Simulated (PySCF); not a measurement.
Gas-phase reaction: C4H10 (n-butane) = C4H8 (1-butene) + 2 H

Method: PySCF energies plus ideal-gas RRHO corrections (1 bar). 'Table' is the NASA 1993 thermochemical table (part measured, part estimated). † marks an energy on the PBE0/def2-TZVP geometry and frequencies; other levels use their own. MP2 freezes the core. 6-31G* has spherical d functions here. Open shells (unrestricted): H (multiplicity 2); the rest are closed-shell singlets. MP2 isn't extrapolated to the basis-set limit.

Levels: a) PBE0/def2-TZVP; b) HF/6-31G*; c) MP2/def2-SVP†; d) PBE/def2-TZVP†; e) LDA/def2-TZVP†.

**Question.** Order the levels by the distance of their ΔH°(298 K) from the table for this reaction, closest first.

**Answer.** a (-6 kJ), d (-19 kJ), c (-28 kJ), e (+46 kJ), b (-98 kJ)

The table gives 561 kJ. The order holds for this reaction alone, and for the 1993 entries, some of which have been revised since.
